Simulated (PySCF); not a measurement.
## How the method moves the bond dissociation enthalpies of chlorobenzene

Structure: `Clc1ccccc1` (C6H5Cl). Non-hydrogen atoms are numbered in `[Cl:1][c:2]1[cH:3][cH:4][cH:5][cH:6][cH:7]1`. These are map numbers, not IUPAC locants.

All levels share the PBE0-D3(BJ)/def2-SVP structures and the GFN2-xTB thermal terms; only the single-point energies (PySCF) change. Values are bond dissociation enthalpies (298 K, kJ/mol).

| level | Cl1–C2 | C4–H | C5–H | C3–H | abs. error | time |
| --- | --- | --- | --- | --- | --- | --- |
| PBE0-D3(BJ)/6-31G | 360 | 465 | 467 | 471 | 46.2 | 15 s |
| PBE0-D3(BJ)/pcseg-1 | 397 | 460 | 463 | 466 | 9.6 | 30 s |
| PBE0-D3(BJ)/aug-cc-pVDZ | 402 | 455 | 458 | 462 | 4.4 | 73 s |
| M06-2X/def2-TZVP (grid 3) | 407 | 466 | 468 | 472 | 0.5 | 3.2 min |
| PBE0-D3(BJ)/def2-TZVP | 408 | 457 | 459 | 463 | 1.5 | – |
| PBE-D3(BJ)/def2-TZVP | 418 | 453 | 457 | 460 | 11.3 | 2.4 min |
| ATcT 1.112 | 406 | n/a | n/a | n/a |  |  |

Times are wall times for all single points of a level on 1 thread of AMD EPYC 7R13, a shared host; the dash marks the run that also made the structures. PBE ran on a slower path of this set-up, which computes the density-fitting integrals anew in every SCF cycle while the other levels store them. So the times needn't show the usual order of cost, and those levels read slower than they are.

The widest spread is that of Cl1–C2: 57 kJ/mol, from 360 to 418.

Caveats: spin-orbit coupling is left out of the energies, which matters for open shells on the heavier atoms; the order of C4–H and C5–H, of C5–H and C3–H is undecided: the gaps lie inside the method's error (some 10 kJ/mol, one structure a species).

Differences come from unrounded values, so a last digit can differ from that of the printed terms.
